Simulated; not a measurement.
A nudged elastic band was laid between two geometries of BFH₃N (6 atoms, charge 0, multiplicity 1).

Theory: RKS CAM-B3LYP-D4/def2-SVP.

* movable images: 7
* climbing image: yes
* spring: 5.0 eV/Å²
* optimiser: quadratic models (default)
* start path: through a guess of the saddle point
* force threshold: 0.05 eV/Å
* iteration limit: 60
* end points: relaxed

First end point:

```xyz
6
Properties=species:S:1:pos:R:3
B 0.146 0.021 0.039
F 0.225 -0.453 1.285
H 1.140 0.461 -0.483
N -1.076 -0.003 -0.623
H -1.920 -0.369 -0.198
H -1.193 0.342 -1.566
```

Last end point:

```xyz
6
Properties=species:S:1:pos:R:3
B -0.387 0.014 -0.252
F 1.992 -0.091 1.413
H 1.232 -0.044 0.849
N -1.532 0.035 -0.988
H -2.418 -0.314 -0.630
H -1.565 0.400 -1.938
```

Problem. Which bonds break or form, and what moves?

Solution. Bonds broken: B1–F2, B1–H3. Bonds formed: F2–H3. BFH3N becomes BH2N + FH.

Problem. What energy profile does the band end with?

Solution. It converged. The highest image is number 3 of 0 to 8, 4.83 eV above the first end and 0.19 eV above the last; the last end lies 4.65 eV above the first. Neighbouring images differ by up to 2.5 eV, so the band resolves the path poorly. A vibrational analysis at the climbing image gives one clearly imaginary mode, 802i cm⁻¹: a first-order saddle point. The orbitals stay closed-shell, which can raise the energy where a bond breaks towards radicals; this wasn't checked here.

```
image  path coordinate (Å)  energy (eV)  B1–F2 (Å)  B1–H3 (Å)  F2–H3 (Å)
    0                 0.00         0.00       1.34       1.21       2.19
    1                 0.52         0.46       1.35       1.19       1.97
    2                 1.04         2.99       1.55       1.20       1.50
    3                 1.56         4.83       1.95       1.44       1.08
    4                 2.05         4.69       2.44       1.84       0.96
    5                 2.54         4.67       2.61       1.88       0.95
    6                 3.03         4.67       2.73       1.91       0.95
    7                 3.52         4.66       2.85       1.94       0.95
    8                 4.01         4.65       2.91       1.96       0.95
```

Problem. What is the geometry of the highest image?

Solution. 
```xyz
6
Properties=species:S:1:pos:R:3:forces:R:3
B 0.160 0.305 -0.613 0.01 0.00 0.01
F 0.551 -0.368 1.174 0.01 0.01 -0.01
H 1.156 0.112 0.415 -0.01 0.00 0.00
N -1.166 0.052 -0.796 -0.02 -0.01 0.00
H -1.726 -0.400 -0.078 0.00 0.00 0.00
H -1.655 0.300 -1.649 0.01 0.00 0.00
```

Run time: 77 s on 1 thread of Intel(R) Xeon(R) 6975P-C (Granite Rapids), on a shared host, peak memory 0.13 GiB.
